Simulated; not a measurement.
Program: an electronic-structure code.

Input:

```yaml
crystal:
  periodic: [false, false, false]
  atoms:
    - { symbol: C, position_ang: [-0.932103, 0.707442, -0.694019] }
    - { symbol: C, position_ang: [0.18069, 0.576745, 0.052751] }
    - { symbol: Si, position_ang: [0.654596, -0.953658, 0.968611] }
    - { symbol: H, position_ang: [-1.623341, -0.127327, -0.855319] }
    - { symbol: H, position_ang: [-1.194884, 1.65317, -1.179415] }
    - { symbol: H, position_ang: [0.820978, 1.459907, 0.180315] }
    - { symbol: H, position_ang: [2.131815, -1.14451, 1.07973] }
    - { symbol: H, position_ang: [-0.037741, -2.171768, 0.447356] }
magnetization:
  spin_polarized: true
  initial_magnetization: 1
basis:
  gaussian: { orbitals: def2-SVP }
hamiltonian:
  xc: pbe0
  dispersion: d4
neb:
  order_check: false
  images: 7
  f_tol: 0.5
  max_iterations: 8
  final_atoms:
    - { symbol: C, position_ang: [-0.64969757, 0.52470614, -0.72786539] }
    - { symbol: C, position_ang: [0.42785302, 0.35807318, 0.21411616] }
    - { symbol: Si, position_ang: [0.59334728, -1.02885603, 1.53056005] }
    - { symbol: H, position_ang: [-1.09254978, -0.34123289, -1.22584098] }
    - { symbol: H, position_ang: [-1.11877546, 1.49982336, -0.87470222] }
    - { symbol: H, position_ang: [0.92042586, 1.28938023, 0.52850704] }
    - { symbol: H, position_ang: [1.25601882, -0.30479002, -0.22741034] }
    - { symbol: H, position_ang: [-0.33661216, -1.99710297, 0.78264569] }
  initial_path:
    images:
      - { positions_ang: [[-0.932103, 0.707442, -0.694019], [0.18069, 0.576745, 0.052751], [0.654596, -0.953658, 0.968611], [-1.623341, -0.127327, -0.855319], [-1.194884, 1.65317, -1.179415], [0.820978, 1.459907, 0.180315], [2.131815, -1.14451, 1.07973], [-0.037741, -2.171768, 0.447356]] }
      - { positions_ang: [[-0.89261019, 0.69318051, -0.68444012], [0.20277937, 0.53347466, 0.07929746], [0.65403733, -1.01137438, 0.9700999], [-1.58881086, -0.12424384, -0.87114505], [-1.13236699, 1.6457358, -1.15578546], [0.85063955, 1.40205437, 0.22984288], [1.96344258, -0.91366117, 0.91669873], [-0.05710081, -2.22516496, 0.51544165]] }
      - { positions_ang: [[-0.85311737, 0.67891903, -0.67486124], [0.22486875, 0.49020433, 0.10584392], [0.65347867, -1.06909076, 0.9715888], [-1.55428072, -0.12116067, -0.88697109], [-1.06984997, 1.63830159, -1.13215592], [0.88030111, 1.34420175, 0.27937077], [1.79507016, -0.68281234, 0.75366747], [-0.07646061, -2.27856192, 0.5835273]] }
      - { positions_ang: [[-0.81362456, 0.66465754, -0.66528237], [0.24695812, 0.44693399, 0.13239038], [0.65292, -1.12680714, 0.9730777], [-1.51975058, -0.11807751, -0.90279714], [-1.00733296, 1.63086739, -1.10852638], [0.90996266, 1.28634912, 0.32889865], [1.62669774, -0.45196351, 0.5906362], [-0.09582042, -2.33195888, 0.65161295]] }
      - { positions_ang: [[-0.77413174, 0.65039605, -0.65570349], [0.26904749, 0.40366365, 0.15893684], [0.65236133, -1.18452352, 0.97456659], [-1.48522044, -0.11499435, -0.91862319], [-0.94481595, 1.62343319, -1.08489684], [0.93962421, 1.22849649, 0.37842654], [1.45832533, -0.22111468, 0.42760493], [-0.11518023, -2.38535585, 0.71969861]] }
      - { positions_ang: [[-0.7430232, 0.61897357, -0.67374396], [0.30874887, 0.39226604, 0.17273167], [0.63760782, -1.14560665, 1.11356496], [-1.38705278, -0.17155398, -0.99542764], [-0.98830583, 1.59253073, -1.03234818], [0.93482462, 1.24371743, 0.41594666], [1.4077487, -0.24203351, 0.26385112], [-0.17053821, -2.28829263, 0.73543538]] }
      - { positions_ang: [[-0.71191466, 0.5875511, -0.69178444], [0.34845025, 0.38086842, 0.1865265], [0.62285431, -1.10668978, 1.25256332], [-1.28888511, -0.22811362, -1.07223208], [-1.03179571, 1.56162828, -0.97979953], [0.93002503, 1.25893836, 0.45346679], [1.35717207, -0.26295235, 0.1000973], [-0.22589619, -2.19122941, 0.75117215]] }
      - { positions_ang: [[-0.68080611, 0.55612862, -0.70982492], [0.38815164, 0.3694708, 0.20032133], [0.6081008, -1.06777291, 1.39156169], [-1.19071745, -0.28467326, -1.14903653], [-1.07528558, 1.53072582, -0.92725087], [0.92522544, 1.2741593, 0.49098691], [1.30659545, -0.28387118, -0.06365652], [-0.28125418, -2.09416619, 0.76690892]] }
      - { positions_ang: [[-0.64969757, 0.52470614, -0.72786539], [0.42785302, 0.35807318, 0.21411616], [0.59334728, -1.02885603, 1.53056005], [-1.09254978, -0.34123289, -1.22584098], [-1.11877546, 1.49982336, -0.87470222], [0.92042586, 1.28938023, 0.52850704], [1.25601882, -0.30479002, -0.22741034], [-0.33661216, -1.99710297, 0.78264569]] }
  n_images: 5
```

Command:

```bash
$ dft run input.yaml --threads 2 --pin off --max-ram 3072MiB --backend cpu --events-out ev --progress --plain --runs-dir out
```

Does this input run?

The input was rejected before any iteration.

```
Error: YAML parse error: error: line 45 column 3: unknown field `n_images`, expected one of images, spring, climbing, order_check, relax_end_points, f_tol, exx_force_gate, max_iterations, max_displacement, density_extrapolation, optimiser, initial_path, freeze_fraction, magnetization_jump, magnetization_bend, levels_near_fermi, parallel_images, constraints, final_atoms
  --> <input>:45:3
   |
43 |       - { positions_ang: [[-0.68080611, 0.55612862, -0.70982492], […
44 |       - { positions_ang: [[-0.64969757, 0.52470614, -0.72786539], […
45 |   n_images: 5
   |   ^ unknown field `n_images`, expected one of images, spring, climbing, order_check, relax_end_points, f_tol, exx_force_gate, max_iterations, max_displacement, density_extrapolation, optimiser, initial_path, freeze_fraction, magnetization_jump, magnetization_bend, levels_near_fermi, parallel_images, constraints, final_atoms
```

The PBE0-D4/def2-SVP path search behind this (8 atoms in its input) lasted 0.03 s of wall time on 2 threads of Arm Neoverse V1. The host was shared, and the program was a development build.
